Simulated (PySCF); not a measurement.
# Löwdin shares of the frontier orbitals

C₅H₁₃N.
Structure used (GFN2-xTB), in Å, numbered top down from 1:
```
atom  x, y, z in Å
C1    -3.028    0.476    0.164
C2    -1.648    0.504   -0.480
C3    -0.567   -0.023    0.459
C4     0.813    0.002   -0.190
N5     1.828   -0.446    0.746
C6     3.154   -0.483    0.170
H7    -3.780    0.850   -0.527
H8    -3.045    1.095    1.058
H9    -3.299   -0.539    0.447
H10   -1.404    1.528   -0.770
H11   -1.661   -0.102   -1.389
H12   -0.808   -1.048    0.751
H13   -0.535    0.582    1.367
H14    0.799   -0.608   -1.113
H15    1.066    1.028   -0.479
H16    1.580   -1.370    1.089
H17    3.445    0.532   -0.105
H18    3.225   -1.114   -0.731
H19    3.855   -0.855    0.915
```

Level of theory: TDDFT B3LYP/def2-SVPD, vertical, gas phase, core orbitals frozen in the response (PySCF 2.14.0, density-fitted response routines).

Kohn–Sham orbitals with the atoms that hold most of them (Löwdin shares over 4%, at most four atoms; ? is withheld):

```tsv
orbital	ε (eV)	atoms
LUMO+2	1.08	H16 13%, H12 12%, H15 12%, H10 10%
LUMO+1	0.77	C1 18%, C6 16%, H7 8%, C2 7%
LUMO	?	C6 13%, C4 11%, C3 9%, C2 8%
HOMO	-6.16	?
HOMO-1	-8.88	?
HOMO-2	-8.99	C2 22%, C3 20%, H11 10%, H13 8%
HOMO-3	-9.20	C2 24%, C3 22%, C1 12%, C4 8%
```

(1) Which atoms hold the HOMO, and with what shares?

(2) Which atoms hold the HOMO-1, and with what shares?

(3) What is the LUMO energy, and the HOMO–LUMO gap?

## Answers

(1) N5 (bonded to 2 C and H) 60%; C6 (bonded to N and 3 H) 10%; C4 (bonded to C, N and 2 H) 10%; H18 (bonded to C) 5%. By element: nitrogen 60%, carbon 20% or more, hydrogen 5% or more.

(2) C3 (bonded to 2 C and 2 H) 21%; C1 (bonded to C and 3 H) 16%; C4 (bonded to C, N and 2 H) 16%; C2 (bonded to 2 C and 2 H) 16%.

(3) ε(LUMO) = 0.51 eV; the gap is 6.67 eV (0.2450 hartree).

Task: The HOMO–LUMO gap is 6.67 eV. Where does the response calculation put the lowest singlet, and from which orbitals?

Result: S1 is at 5.67 eV (f = 0.0036), 1.00 eV below the gap, made of HOMO→LUMO (82%), HOMO→LUMO+1 (15%). Without the coupling terms of the response equations the lowest excitation would equal the gap.

Task: One configuration dominates each of S1 and S2. Which, and how do the shares of the two leading atoms of either orbital change from the occupied to the empty one?

Result: 
- S1 (5.67 eV, f 0.0036), HOMO→LUMO (82%): N5 60% → at most 8%, C6 10% → 13%, C4 10% → 11%
- S2 (6.21 eV, f 0.0049), HOMO→LUMO+1 (75%): N5 60% → at most 8%, C6 10% → 16%, C1 at most 6% → 18%

Löwdin shares depend on the basis, the more so with diffuse functions.

One conformer stands for the species.

Run time: the TDDFT B3LYP/def2-SVPD run behind this (19 atoms in its input) took 32 s (wall time) on one thread (processor not recorded).
